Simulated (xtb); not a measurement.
xtb input (GFN2-xTB):

```bash
xtb mol.xyz --gfn 2 --ohess tight --chrg -1 --uhf 1
```
mol.xyz:
```
4

P      0.04529135    -0.04985442     0.56686708
H     -0.45402815     1.07701297    -0.09485081
H      1.16399213    -0.13337811    -0.24646057
H     -0.71065478    -0.94788606    -0.19544458
```

End of the output (during the optimisation one P–H bond of the radical anion stretches far beyond a normal bond length, and that H takes a charge of −0.45 e; the values below belong to this distorted Cs structure):

```
    mode    ω/cm⁻¹     T·S(HO)/kcal·mol⁻¹    T·S(FR)/kcal·mol⁻¹   T·S(vib)
   ------------------------------------------------------------------------
   ------------------------------------------------------------------------

   temp. (K)  partition function   enthalpy   heat capacity  entropy
                                   cal/mol     cal/K/mol   cal/K/mol   J/K/mol
 298.15  VIB   1.19                  313.024      3.297      1.402
         ROT   932.                  888.752      2.981     16.568
         INT  0.111E+04             1201.777      6.278     17.970
         TR   0.192E+27             1481.254      4.968     36.486
         TOT                        2683.0305    11.2464    54.4555   227.8419
Note: The following floating-point exceptions are signalling: IEEE_DENORMAL
normal termination of xtb

       T/K    H(0)-H(T)+PV         H(T)/Eh          T*S/Eh         G(T)/Eh
   ------------------------------------------------------------------------
    298.15    0.427568E-02    0.216497E-01    0.258736E-01   -0.422383E-02
   ------------------------------------------------------------------------

         :::::::::::::::::::::::::::::::::::::::::::::::::::::
         ::                  THERMODYNAMIC                  ::
         :::::::::::::::::::::::::::::::::::::::::::::::::::::
         :: total free energy          -4.151067377367 Eh   ::
         ::.................................................::
         :: total energy               -4.146843549013 Eh   ::
         :: zero point energy           0.017374066324 Eh   ::
         :: G(RRHO) w/o ZPVE           -0.021597894677 Eh   ::
         :: G(RRHO) contrib.           -0.004223828354 Eh   ::
         :::::::::::::::::::::::::::::::::::::::::::::::::::::

optimized geometry written to: xtbopt.xyz

           -------------------------------------------------
          | TOTAL ENERGY               -4.146843549013 Eh   |
          | TOTAL ENTHALPY             -4.125193801416 Eh   |
          | TOTAL FREE ENERGY          -4.151067377367 Eh   |
          | GRADIENT NORM               0.000126945133 Eh/α |
          | HOMO-LUMO GAP               2.143888994860 eV   |
           -------------------------------------------------

------------------------------------------------------------------------
------------------------------------------------------------------------
 total:
 SCF:
 ANC optimizer:
 analytical hessian:
```
